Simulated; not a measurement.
`N#CC1CC1` and `FC1CC1` differ in one atom or group.

PBE0-D4/def2-TZVP geometries, multiplicity 1.

```tsv
property	`N#CC1CC1`
LUMO energy (B3LYP/def2-TZVPP) / eV	0.18
HOMO–LUMO gap (ωB97M-V/def2-TZVPP) / eV	13.04
size of the dipole moment (B3LYP/def2-TZVPP) / D	4.36
ideal-gas entropy at 298 K and 1 bar (rigid rotor, harmonic PBE0-D4/def2-TZVP) / J/(mol·K)	292
HOMO–LUMO gap (B3LYP/def2-TZVPP) / eV	8.49
HOMO–LUMO gap (PBE0/def2-TZVPP) / eV	9.03
```

(1) What does the change do to each property? (Estimate.)

Results:

(1) The program gave:
```tsv
property	`FC1CC1`	shift
LUMO energy (B3LYP/def2-TZVPP) / eV	1.23	1.05
HOMO–LUMO gap (ωB97M-V/def2-TZVPP) / eV	13.66	0.62
size of the dipole moment (B3LYP/def2-TZVPP) / D	1.72	-2.64
ideal-gas entropy at 298 K and 1 bar (rigid rotor, harmonic PBE0-D4/def2-TZVP) / J/(mol·K)	272	-20
HOMO–LUMO gap (B3LYP/def2-TZVPP) / eV	9.21	0.72
HOMO–LUMO gap (PBE0/def2-TZVPP) / eV	9.78	0.75
```

With PBE0 the HOMO rises by 0.33 eV and the LUMO rises by 1.10 eV, so the gap widens by about 0.77 eV. PBE moves the HOMO by 0.57 eV and ωB97M-V by 0.21 eV. The zero-point energy changes by -18.4 kJ/mol with -3 modes. Dipoles are sizes alone; their direction can turn.

B3LYP here is the variant with VWN-RPA as its local correlation; programs differ in this.

Positive LUMOs are unbound, so they and the gaps depend on the basis.

Wall-clock times of runs on species here (9 to 10 atoms): PBE0-D4/def2-TZVPP single point (2 runs), 1.5 to 2.6 s each; B97M-V/def2-TZVPP single point (2 runs), 5.5 to 10 s each; PBE0-D4/def2-TZVP relaxation (2 runs), 11 to 18 s each; PBE0-D4/def2-TZVP vibrational analysis (2 runs), 61 to 76 s each. They ran on 2 to 4 threads of Arm Neoverse V2 (where recorded). Some hosts were shared, and the program was a development build.
